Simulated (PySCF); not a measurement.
**BH (SMILES [BH]): levels of theory compared**

Aim: a comparison of 6 runs (BCCD(T)/ccECP-cc-pVDZ, CCSDT(Q)/ccECP-cc-pVDZ, CCSDT/ccECP-cc-pVDZ, QCISD(T)/ccECP-cc-pVDZ, CCSD(T)/ccECP-cc-pVDZ, FCI/ccECP-cc-pVDZ) of BH. The job is set up through a Python script.

The calculation is run with PySCF 2.14.0.

12 further runs of the same task are left out: 12 set aside as unsound or not needed.

### 1 The structure to begin with

The species is BH (2 atoms), meant as a singlet with charge 0. SMILES: `[BH]`. The B1–H2 distance was set to 2.218 Å, away from the relaxed value.

### 2 A single-point energy at BCCD(T)/ccECP-cc-pVDZ (core potential) (run 1)

input.py reads:

```python
from pyscf import gto, cc
from pyscf.cc.bccd import bccd_kernel_

system = gto.M(
    atom=[
    ('B', (0.000000, 0.000000, -0.985900)),
    ('H', (0.000000, 0.000000, 1.232400)),
],
    ecp={'B': 'ccecp', 'H': 'ccecp'},
    max_memory=1860,
    verbose=4,
    basis='ccecp-cc-pvdz',
    charge=0,
)

myscf = system.RHF()
myscf.conv_tol = 1e-10
myscf.kernel()
if not myscf.converged:
    myscf = myscf.newton().run(myscf.mo_coeff, myscf.mo_occ)

mycc = cc.CCSD(myscf).run()
mycc = bccd_kernel_(mycc, diis=True)
e_t = mycc.ccsd_t()
etot = mycc.e_tot + e_t
print('E = %.10f Eh' % etot)
```

The run is started by

```sh
$ OMP_NUM_THREADS=1 python input.py
```

What it wrote:

```text
PySCF version 2.14.0

[... 52 lines left out ...]
converged SCF energy = -3.03055875261513
[... 11 lines left out ...]
Init t2, MP2 energy = -3.10105287522955  E_corr(MP2) -0.0704941226144208
[... 12 lines left out ...]
CCSD converged
[... 24 lines left out ...]
CCSD converged
[... 22 lines left out ...]
CCSD converged
[... 22 lines left out ...]
CCSD converged
[... 19 lines left out ...]
CCSD converged
[... 3 lines left out ...]
E = -3.1460911283 Eh
```

Wall time 0.92 s (1 thread of Arm Neoverse V2, shared host); peak memory 0.12 GiB.

### 3 The energy at CCSDT(Q)/ccECP-cc-pVDZ (core potential) (run 2)

job.py reads:

```python
from pyscf import gto, scf, cc

mol = gto.M(
    atom='''
B      0.000000     0.000000    -0.985900
H      0.000000     0.000000     1.232400
''',
    max_memory=1860,
    verbose=3,
    ecp='ccecp',
    basis='ccecp-cc-pvdz',
)

hf = scf.RHF(mol)
hf.conv_tol = 1e-10
hf.kernel()
if not hf.converged:
    hf = hf.newton().run(hf.mo_coeff, hf.mo_occ)

mycc = cc.CCSDT(hf)
mycc.kernel()
e_bracket, e_q = mycc.ccsdt_q()
energy = mycc.e_tot + e_q
print('Final energy', energy)
```

The run is started by

```sh
$ OMP_NUM_THREADS=1 python job.py
```

What it wrote:

```text
converged SCF energy = -3.03055875261513
_make_eris_incore_RCCSDT

WARN: A large `blksize` is being used, which may cause large memory consumption
      for storing contraction intermediates. If memory is sufficient, consider using
      `pyscf.cc.rccsdt_highm.RCCSDT` instead.

WARN: A large `blksize_oovv` is being used, which may cause large memory consumption
      for storing contraction intermediates. If memory is sufficient, consider using
      `pyscf.cc.rccsdt_highm.RCCSDT` instead.

WARN: A large `blksize_oooo` is being used, which may cause large memory consumption
      for storing contraction intermediates. If memory is sufficient, consider using
      `pyscf.cc.rccsdt_highm.RCCSDT` instead.

RCCSDT converged
E(RCCSDT) = -3.14701499910994   E_corr = -0.1164562464948122
E_corr(same-spin) = -0.00394494870628347
E_corr(oppo-spin) = -0.112511297788529
_make_eris_incore_RCCSDT
Final energy -3.1469866863535385
```

Wall time 0.7 s (1 thread of Arm Neoverse V2, shared host); peak memory 0.12 GiB.

Runs 3 to 5 aren't shown in full; the table further down has their settings and results.

### 4 A single-point energy at FCI/ccECP-cc-pVDZ (core potential) (run 6)

calc.py reads:

```python
from pyscf import gto, scf, mcscf
from pyscf import fci

mol = gto.M(
    atom='''
B      0.000000     0.000000    -1.863081
H      0.000000     0.000000     2.328898
''',
    basis='ccecp-cc-pvdz',
    unit='bohr',
    max_memory=1860,
    verbose=3,
    ecp={'B': 'ccecp', 'H': 'ccecp'},
)

mf = scf.RHF(mol)
mf.conv_tol = 1e-10
mf.kernel()
if not mf.converged:
    mf = mf.newton().run(mf.mo_coeff, mf.mo_occ)

cas = mcscf.CASCI(mf, mf.mo_coeff.shape[-1] - 0, (mol.nelec[0] - 0, mol.nelec[1] - 0))  # full CI above the frozen core
cas.fcisolver = fci.direct_spin0.FCI(mol)  # even spin states alone
cas.kernel()
print('<S^2> = %.4f' % cas.fcisolver.spin_square(cas.ci, cas.ncas, cas.nelecas)[0])
e_tot = cas.e_tot
print('Final energy', e_tot)
```

The run is started by

```sh
$ OMP_NUM_THREADS=1 python calc.py
```

What it wrote:

```text
converged SCF energy = -3.03055878057621
CASCI E = -3.14693053834379  E(CI) = -3.86258297839657  S^2 = 0.0000000
<S^2> = 0.0000
Final energy -3.146930538343792
```

It took 1.6 s on 1 thread of Arm Neoverse V2, shared host; peak memory 0.12 GiB.

### 5 Overview of the runs

```tsv
run	level	energy (Eh)	correlation energy (mEh)	wall time
1	BCCD(T)/ccECP-cc-pVDZ (core potential)	-3.146091	-115.5	0.92 s
2	CCSDT(Q)/ccECP-cc-pVDZ (core potential)	-3.146987	-116.4	0.7 s
3	CCSDT/ccECP-cc-pVDZ (core potential)	-3.147015	-116.5	0.66 s
4	QCISD(T)/ccECP-cc-pVDZ (core potential)	-3.146517	-116.0	0.62 s
5	CCSD(T)/ccECP-cc-pVDZ (core potential)	-3.146211	-115.7	0.56 s
6	FCI/ccECP-cc-pVDZ (core potential)	-3.146931	-116.4	1.6 s
```

### 6 Summary of results

| quantity | value |
| --- | --- |
| run 6: total energy | -3.14693 Eh |
| run 6: dipole moment (Hartree–Fock density) | 1.75 D |
| run 6: HOMO energy (Hartree–Fock orbitals) | -8.74 eV |
| run 6: LUMO energy (Hartree–Fock orbitals) | 0.50 eV |
| run 6: HOMO–LUMO gap (Hartree–Fock orbitals) | 9.24 eV |
| run 6: correlation energy | -116.4 mEh |

**Reading.** Against full CI in this basis: BCCD(T) +0.8 mEh; CCSDT(Q) -0.1 mEh; CCSDT -0.1 mEh; QCISD(T) +0.4 mEh; CCSD(T) +0.7 mEh. All runs together took 5 s, the longest 1.6 s.
